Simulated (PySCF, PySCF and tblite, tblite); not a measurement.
# C5H11N: a scan of pyramidal angle, part 4 of 4

PySCF and tblite. Atoms count from 0.

## 17. Couplings, coordinate held at 36.7: B3LYP/pcJ-1+6-31G*

What the job is given:

```
{"job": {"kind": "j", "xc": "B3LYP", "basis": {"default": "6-31G*", "H": "pcJ-1", "N": "pcJ-1"}, "nuclei": ["H", "N"], "every": 2, "pop": false}, "charge": 0, "multiplicity": 1}
C     -1.254211     1.176645     0.448098
C     -0.540890    -0.139713     0.762778
C     -1.185576    -1.296940    -0.001960
N      0.876755    -0.055412     0.505294
C      1.727914    -0.607255    -0.483341
C      1.690452     0.861710    -0.203701
H     -2.289094     1.128042     0.777068
H     -1.240409     1.373495    -0.622224
H     -0.763184     2.000023     0.961401
H     -0.639693    -0.338491     1.841618
H     -2.217605    -1.424103     0.314244
H     -1.173096    -1.102799    -1.072758
H     -0.645500    -2.220532     0.191907
H      2.549000    -1.210672    -0.113731
H      1.326816    -0.943973    -1.438048
H      2.485448     1.326192     0.368059
H      1.265294     1.504765    -0.972873
```

Standard output:

```text
coarse grid: 13312 points
cycle   1  E = -251.8387173347  dE =  6.551e-01  |g| = 4.579e-01  |ddm| = 3.256e+00
cycle   2  E = -251.8192735325  dE =  1.944e-02  |g| = 5.433e-01  |ddm| = 1.017e+00
cycle   3  E = -251.8948229940  dE = -7.555e-02  |g| = 7.853e-02  |ddm| = 5.682e-01
cycle   4  E = -251.8957901421  dE = -9.671e-04  |g| = 3.481e-02  |ddm| = 7.885e-02
cycle   5  E = -251.8960318743  dE = -2.417e-04  |g| = 6.095e-03  |ddm| = 2.988e-02
cycle   6  E = -251.8960394607  dE = -7.586e-06  |g| = 9.159e-04  |ddm| = 7.217e-03
final grid: 126128 points
cycle   7  E = -251.8648025873  dE = -5.847e-05  |g| = 7.599e-03  |ddm| = 2.730e-02
cycle   8  E = -251.8647964417  dE =  6.146e-06  |g| = 8.986e-03  |ddm| = 1.528e-02
cycle   9  E = -251.8648177537  dE = -2.131e-05  |g| = 8.279e-04  |ddm| = 8.743e-03
cycle  10  E = -251.8648178634  dE = -1.097e-07  |g| = 3.943e-04  |ddm| = 9.049e-04
cycle  11  E = -251.8648178940  dE = -3.060e-08  |g| = 4.932e-05  |ddm| = 3.066e-04
cycle  12  E = -251.8648178945  dE = -4.927e-10  |g| = 1.550e-05  |ddm| = 6.767e-05
converged SCF energy = -251.8648178945

Indirect spin-spin couplings (Hz)
  i      j    bonds     total        FC       PSO       DSO        SD
  3 N    6 H    3     -5.124    -5.210    -0.057     0.155    -0.013
  3 N    7 H    3     -1.043    -1.070     0.015    -0.011     0.023
  3 N    8 H    3     -1.299    -1.221    -0.041    -0.066     0.030
  3 N    9 H    2     -8.944    -9.082     0.151    -0.056     0.043
  3 N   10 H    3     -5.185    -5.270    -0.058     0.155    -0.013
  3 N   11 H    3     -1.040    -1.065     0.014    -0.012     0.023
  3 N   12 H    3     -1.323    -1.246    -0.040    -0.067     0.030
  3 N   13 H    2     -6.972    -6.918    -0.234     0.092     0.088
  3 N   14 H    2      0.454     0.576    -0.242     0.132    -0.012
  3 N   15 H    2     -6.992    -6.937    -0.235     0.092     0.088
  3 N   16 H    2      0.458     0.580    -0.242     0.132    -0.011
  6 H    7 H    2    -13.717   -13.236     1.991    -2.471         -
  6 H    8 H    2    -14.075   -13.557     2.050    -2.568         -
  6 H    9 H    3      3.130     3.164     0.126    -0.160         -
  6 H   10 H    4      0.519     0.194    -0.827     1.152         -
  6 H   11 H    4     -0.457    -0.267     0.341    -0.531         -
  6 H   12 H    4     -0.286     0.203     1.076    -1.565         -
  6 H   13 H    5      0.365     0.727     1.092    -1.454         -
  6 H   14 H    5     -0.211     0.091     0.757    -1.059         -
  6 H   15 H    5     -0.398    -0.021     0.967    -1.344         -
  6 H   16 H    5     -0.423    -0.124     0.718    -1.016         -
  7 H    8 H    2    -12.907   -12.431     1.923    -2.399         -
  7 H    9 H    3     12.943    13.858     1.824    -2.739         -
  7 H   10 H    4     -0.458    -0.266     0.345    -0.536         -
  7 H   12 H    4     -0.660    -0.184     1.052    -1.528         -
  7 H   13 H    5     -0.312     0.011     1.011    -1.334         -
  7 H   15 H    5     -0.198     0.061     0.650    -0.908         -
  7 H   16 H    5      0.527    -0.047    -1.489     2.063         -
  8 H    9 H    3      3.504     3.624     0.214    -0.333         -
  8 H   10 H    4     -0.288     0.201     1.075    -1.563         -
  8 H   11 H    4     -0.657    -0.180     1.052    -1.529         -
  8 H   12 H    4      2.927     3.444     1.318    -1.835         -
  8 H   14 H    5     -0.283     0.006     0.803    -1.092         -
  8 H   16 H    5      0.240    -0.004    -0.657     0.902         -
  9 H   10 H    3      3.164     3.198     0.124    -0.157         -
  9 H   11 H    3     12.935    13.850     1.825    -2.740         -
  9 H   12 H    3      3.484     3.605     0.217    -0.338         -
  9 H   13 H    4      0.298     0.533     0.863    -1.097         -
  9 H   15 H    4      0.324     0.557     0.854    -1.087         -
 10 H   11 H    2    -13.699   -13.217     1.992    -2.473         -
 10 H   12 H    2    -14.103   -13.585     2.049    -2.567         -
 10 H   13 H    5     -0.396    -0.019     0.965    -1.341         -
 10 H   14 H    5     -0.422    -0.123     0.718    -1.017         -
 10 H   15 H    5      0.368     0.729     1.092    -1.453         -
 10 H   16 H    5     -0.219     0.084     0.762    -1.065         -
 11 H   12 H    2    -12.932   -12.456     1.922    -2.398         -
 11 H   13 H    5     -0.200     0.055     0.638    -0.893         -
 11 H   14 H    5      0.533    -0.044    -1.496     2.073         -
 11 H   15 H    5     -0.306     0.017     1.015    -1.338         -
 12 H   14 H    5      0.230    -0.005    -0.634     0.868         -
 12 H   16 H    5     -0.288     0.004     0.812    -1.104         -
 13 H   14 H    2      3.536     4.265     2.072    -2.801         -
 13 H   15 H    3      3.063     3.243     0.390    -0.570         -
 13 H   16 H    3      0.583     1.445     1.938    -2.799         -
 14 H   15 H    3      0.581     1.443     1.938    -2.800         -
 14 H   16 H    3      4.825     4.913     0.038    -0.125         -
 15 H   16 H    2      3.534     4.263     2.072    -2.802         -
```

Run time: 28 s. Hardware: 1 thread of Intel Xeon Platinum 8375C at 2.90GHz, shared host; peak memory 0.88 GiB.

Key values: HOMO -5.55 eV, LUMO 1.31 eV; dipole 0.89 D.

## 18. Couplings, coordinate held at -37.4: B3LYP/pcJ-1+6-31G*

What the job is given:

```
{"job": {"kind": "j", "xc": "B3LYP", "basis": {"default": "6-31G*", "H": "pcJ-1", "N": "pcJ-1"}, "nuclei": ["H", "N"], "every": 2, "pop": false}, "charge": 0, "multiplicity": 1}
C     -1.362763     1.170581     0.499958
C     -0.511819    -0.095742     0.536515
C     -1.291448    -1.312042     0.044599
N      0.603057     0.095909    -0.338594
C      1.819874    -0.602357    -0.513466
C      1.780581     0.872425    -0.242297
H     -2.234725     1.057887     1.138532
H     -1.688382     1.363576    -0.518550
H     -0.782647     2.023388     0.844589
H     -0.197568    -0.279607     1.589102
H     -2.161771    -1.482695     0.672437
H     -1.616267    -1.148921    -0.979397
H     -0.660688    -2.197518     0.070090
H      2.199628    -1.242363     0.282854
H      2.022469    -0.965776    -1.513128
H      2.135038     1.206219     0.732856
H      1.954249     1.577229    -1.045775
```

Standard output:

```text
coarse grid: 13312 points
cycle   1  E = -251.8468924102  dE =  6.671e-01  |g| = 4.621e-01  |ddm| = 3.259e+00
cycle   2  E = -251.8217408273  dE =  2.515e-02  |g| = 5.667e-01  |ddm| = 1.047e+00
cycle   3  E = -251.9038422605  dE = -8.210e-02  |g| = 8.401e-02  |ddm| = 6.171e-01
cycle   4  E = -251.9049970065  dE = -1.155e-03  |g| = 3.528e-02  |ddm| = 8.364e-02
cycle   5  E = -251.9052498285  dE = -2.528e-04  |g| = 3.669e-03  |ddm| = 2.754e-02
cycle   6  E = -251.9052524149  dE = -2.586e-06  |g| = 9.398e-04  |ddm| = 4.199e-03
final grid: 126128 points
cycle   7  E = -251.8725907488  dE = -5.120e-05  |g| = 7.274e-03  |ddm| = 2.579e-02
cycle   8  E = -251.8725844527  dE =  6.296e-06  |g| = 8.713e-03  |ddm| = 1.480e-02
cycle   9  E = -251.8726045978  dE = -2.015e-05  |g| = 9.569e-04  |ddm| = 8.790e-03
cycle  10  E = -251.8726047648  dE = -1.670e-07  |g| = 3.357e-04  |ddm| = 9.624e-04
cycle  11  E = -251.8726047867  dE = -2.185e-08  |g| = 5.377e-05  |ddm| = 2.462e-04
cycle  12  E = -251.8726047873  dE = -6.161e-10  |g| = 1.764e-05  |ddm| = 6.293e-05
converged SCF energy = -251.8726047873

Indirect spin-spin couplings (Hz)
  i      j    bonds     total        FC       PSO       DSO        SD
  3 N    6 H    3     -8.615    -8.716    -0.041     0.154    -0.012
  3 N    7 H    3     -1.619    -1.647     0.106    -0.089     0.012
  3 N    8 H    3     -1.515    -1.477    -0.002    -0.063     0.028
  3 N    9 H    2      0.773     0.814    -0.046     0.017    -0.013
  3 N   10 H    3     -8.612    -8.713    -0.042     0.154    -0.011
  3 N   11 H    3     -1.622    -1.650     0.105    -0.089     0.012
  3 N   12 H    3     -1.525    -1.487    -0.002    -0.064     0.028
  3 N   13 H    2      0.615     0.742    -0.248     0.131    -0.009
  3 N   14 H    2     -6.320    -6.256    -0.238     0.092     0.082
  3 N   15 H    2      0.620     0.747    -0.248     0.131    -0.010
  3 N   16 H    2     -6.321    -6.257    -0.238     0.091     0.083
  6 H    7 H    2    -13.272   -12.724     2.038    -2.585         -
  6 H    8 H    2    -13.618   -13.104     2.075    -2.589         -
  6 H    9 H    3      2.265     2.327     0.151    -0.213         -
  6 H   10 H    4      0.391     0.065    -0.859     1.185         -
  6 H   11 H    4     -0.457    -0.251     0.375    -0.581         -
  6 H   12 H    4     -0.284     0.204     1.064    -1.552         -
  6 H   13 H    5     -0.458    -0.169     0.830    -1.118         -
  6 H   14 H    5     -0.437    -0.099     1.022    -1.360         -
  6 H   15 H    5     -0.275    -0.018     0.639    -0.896         -
  6 H   16 H    5     -0.421    -0.073     0.895    -1.243         -
  7 H    8 H    2    -13.658   -13.165     1.943    -2.435         -
  7 H    9 H    3     11.647    12.552     1.825    -2.731         -
  7 H   10 H    4     -0.457    -0.250     0.375    -0.582         -
  7 H   12 H    4     -0.710    -0.229     1.092    -1.573         -
  7 H   13 H    5     -0.256     0.058     1.052    -1.365         -
  7 H   14 H    5     -0.172    -0.029     0.571    -0.714         -
  7 H   15 H    5     -0.236     0.010     0.693    -0.940         -
  8 H    9 H    3      3.933     4.022     0.128    -0.217         -
  8 H   10 H    4     -0.288     0.200     1.064    -1.552         -
  8 H   11 H    4     -0.710    -0.229     1.092    -1.573         -
  8 H   12 H    4      2.719     3.232     1.318    -1.831         -
  8 H   13 H    5     -0.215     0.011     0.726    -0.952         -
  8 H   14 H    5     -0.168     0.104     0.997    -1.269         -
  8 H   15 H    5      0.278     0.020    -0.724     0.983         -
  9 H   10 H    3      2.267     2.330     0.152    -0.215         -
  9 H   11 H    3     11.652    12.557     1.825    -2.730         -
  9 H   12 H    3      3.931     4.019     0.128    -0.216         -
  9 H   13 H    4      1.011     0.779    -0.537     0.769         -
  9 H   14 H    4      0.185     0.595     1.306    -1.716         -
  9 H   15 H    4      1.015     0.782    -0.537     0.770         -
  9 H   16 H    4      0.182     0.592     1.305    -1.714         -
 10 H   11 H    2    -13.276   -12.729     2.038    -2.584         -
 10 H   12 H    2    -13.617   -13.103     2.074    -2.588         -
 10 H   13 H    5     -0.276    -0.018     0.638    -0.895         -
 10 H   14 H    5     -0.421    -0.073     0.895    -1.243         -
 10 H   15 H    5     -0.458    -0.169     0.830    -1.119         -
 10 H   16 H    5     -0.435    -0.097     1.023    -1.361         -
 11 H   12 H    2    -13.657   -13.165     1.941    -2.434         -
 11 H   13 H    5     -0.236     0.011     0.692    -0.938         -
 11 H   15 H    5     -0.255     0.059     1.052    -1.366         -
 11 H   16 H    5     -0.173    -0.029     0.572    -0.715         -
 12 H   13 H    5      0.280     0.018    -0.734     0.997         -
 12 H   15 H    5     -0.215     0.010     0.725    -0.950         -
 12 H   16 H    5     -0.167     0.105     0.998    -1.270         -
 13 H   14 H    2      2.925     3.688     2.123    -2.886         -
 13 H   15 H    3      5.159     5.255     0.097    -0.192         -
 13 H   16 H    3      0.818     1.685     1.964    -2.831         -
 14 H   15 H    3      0.809     1.676     1.963    -2.830         -
 14 H   16 H    3      3.362     3.536     0.395    -0.569         -
 15 H   16 H    2      2.929     3.692     2.124    -2.887         -
```

Wall time 28 s (1 thread of Intel Xeon Platinum 8375C at 2.90GHz, shared host); peak memory 0.88 GiB.

This run: HOMO -5.80 eV, LUMO 1.52 eV; dipole 0.70 D.

## 19. The scan in numbers

What the job is given:

```
{"job": {"smiles": "CC(C)N1CC1", "charge": 0, "mult": 1, "motion": "pyramidal angle", "what": "nitrogen in a small ring", "atoms": [3], "drives": [{"terms": [["t", [5, 1, 4, 3], 0.3333333333333333], ["t", [1, 4, 5, 3], 0.3333333333333333], ["t", [4, 5, 1, 3], 0.3333333333333333]], "values": [-1.3, -1, -0.7, -0.35, 0, 0.35, 0.7, 1, 1.3], "scaled": true}], "study": "scan", "seed": 733, "jobs": [{"kind": "nmr", "xc": "PBE0", "basis": "pcSseg-1", "solvent": "chloroform", "every": 1}, {"kind": "j", "xc": "B3LYP", "basis": {"default": "6-31G*", "H": "pcJ-1", "N": "pcJ-1"}, "nuclei": ["H", "N"], "every": 2}], "xc": "PBE0", "basis": "pcSseg-1", "kind": "scan"}, "charge": 0, "multiplicity": 1}
C     -1.345361     1.164453     0.502971
C     -0.460253    -0.076825     0.431131
C     -1.274507    -1.310207     0.050299
N      0.551290     0.137026    -0.583761
C      1.783742    -0.597543    -0.490176
C      1.743365     0.856406    -0.225116
H     -2.126582     1.029354     1.246659
H     -1.803164     1.342278    -0.466349
H     -0.753423     2.037070     0.769717
H      0.001992    -0.245255     1.424337
H     -2.054827    -1.490166     0.785294
H     -1.730959    -1.158761    -0.924107
H     -0.632759    -2.186773    -0.002501
H      1.934542    -1.262075     0.355911
H      2.181246    -0.963385    -1.426543
H      1.866701     1.187019     0.802367
H      2.111958     1.549415    -0.968457
```

Standard output:

```text
coordinate    xTB      DFT (kcal/mol)
    53.50   10.108   11.172
    47.60    4.883    7.536
    36.70    7.370   11.028
    18.40   13.812   17.641
    -0.20   15.432   19.006
   -18.70   12.632   15.678
   -37.40    4.692    6.505
   -48.90    0.000    0.000
   -54.80    3.743    1.944
```

Shieldings (ppm) of atoms that vary much, hydrogens weighed ten times:

```csv
coordinate (°),DFT energy (kcal/mol),H9,C1,N3,C4,C5
53.5,11.17,27.96,134.5,235.0,160.1,159.9
47.6,7.54,27.85,137.0,232.6,164.2,164.1
36.7,11.03,27.64,138.4,234.4,166.1,166.1
18.4,17.64,27.59,138.6,238.0,165.5,165.5
-0.2,19.01,27.86,138.5,236.1,165.0,165.0
-18.7,15.68,28.39,137.5,228.6,165.0,165.0
-37.4,6.50,29.40,133.4,220.1,164.5,164.4
-48.9,0.00,30.51,124.5,221.7,161.0,161.0
-54.8,1.94,31.09,115.9,227.7,156.0,156.0
```

Couplings (Hz) that vary most among those listed at every point:

```csv
coordinate (°),N3–H9,H15–H16,H13–H14,N3–H15,N3–H13,N3–H16
53.5,-9.0,-2.2,-2.2,-7.0,-7.0,0.2
36.7,-8.9,3.5,3.5,-7.0,-7.0,0.5
-0.2,-1.4,6.6,6.6,-0.8,-0.8,-1.1
-37.4,0.8,2.9,2.9,0.6,0.6,-6.3
-54.8,0.0,-1.7,-1.7,0.1,0.2,-6.1
```

## 20. What came out

What follows sums up all 4 parts.

| quantity | value |
| --- | --- |
| energy range along the scan | DFT 19.01, xTB 15.43 kcal/mol |
| range of σ(H9) | 27.59 to 31.09 ppm |

In words: The coupling N3–H9 swings from -9.0 to 0.8 Hz along the coordinate. The DFT energy changes by 19.01 kcal/mol over the points computed, against kT of 0.59 kcal/mol at 298 K.
